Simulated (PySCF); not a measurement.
sulfur dioxide (O2S), SMILES O=S=O. Atoms are numbered in the order given.

```xyz
3

O      0.0000    -1.2387    -0.3658
S      0.0000     0.0000     0.3658
O      0.0000     1.2387    -0.3658
```
Charge 0, spin multiplicity 1.

Coordinates come from a B3LYP-D3(BJ)/def2-TZVP optimisation.

All values below come from PBE0/def2-TZVPD run with PySCF.

Mulliken values depend strongly on the basis, most of all with diffuse functions as here. ESP charges are fitted to the potential on shells at 1.4 to 2.0 van der Waals radii. Atomic charges (e):

```json
[
 {"atom": "O1", "Mulliken": "-0.34", "IAO": "-0.75", "ESP fit": "-0.26", "meta-Löwdin": "-0.67"},
 {"atom": "S2", "Mulliken": "0.68", "IAO": "1.50", "ESP fit": "0.52", "meta-Löwdin": "1.34"},
 {"atom": "O3", "Mulliken": "-0.34", "IAO": "-0.75", "ESP fit": "-0.26", "meta-Löwdin": "-0.67"}
]
```
